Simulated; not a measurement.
Geometry optimisation, RHF/def2-SVP.

input.yaml

```yaml
crystal:
  periodic: [false, false, false]
  atoms:
    - { symbol: O, position_ang: [0.6422, 1.2289, 0.0409] }
    - { symbol: C, position_ang: [0.2585, -0.0517, 0.1556] }
    - { symbol: O, position_ang: [1.1145, -0.8362, 0.82] }
    - { symbol: C, position_ang: [-0.7882, -0.5417, -0.3531] }
    - { symbol: F, position_ang: [-1.7375, 0.2124, -1.0362] }
    - { symbol: H, position_ang: [-0.1314, 1.71, -0.4738] }
    - { symbol: H, position_ang: [1.8847, -0.2166, 1.0867] }
    - { symbol: H, position_ang: [-1.1507, -1.5622, -0.2959] }
basis:
  gaussian: { orbitals: def2-SVP }
hamiltonian:
  xc: hf
relax:
  f_tol: 0.015
  max_steps: 40
```

Launched with:

```bash
$ dft run input.yaml --threads 1 --pin off --max-ram 2048MiB --backend cpu --events-out ev --progress --plain --runs-dir out
```

Problem. Where does it end, and by what steps?

Solution. It converged. After 5 steps the energy has fallen by 0.673 eV; C4 moved furthest, 0.07 Å.

| step | energy less start (eV) | largest force component (eV/Å) | accepted |
| --- | --- | --- | --- |
| 0 | 0.0000 | 6.126 | yes |
| 1 | -0.6067 | 1.426 | yes |
| 2 | -0.6652 | 0.382 | yes |
| 3 | -0.6726 | 0.137 | yes |
| 4 | -0.6734 | 0.051 | yes |
| 5 | -0.6734 | 0.006 | yes |

```xyz
8
Properties=species:S:1:pos:R:3
O 0.594 1.227 0.035
C 0.252 -0.056 0.143
O 1.142 -0.774 0.817
C -0.852 -0.577 -0.361
F -1.688 0.245 -1.023
H -0.067 1.705 -0.449
H 1.865 -0.221 1.074
H -1.154 -1.606 -0.291
```

Time of the run: 7.9 s on 1 thread of Arm Neoverse V2 (shared host), peak memory 0.15 GiB.
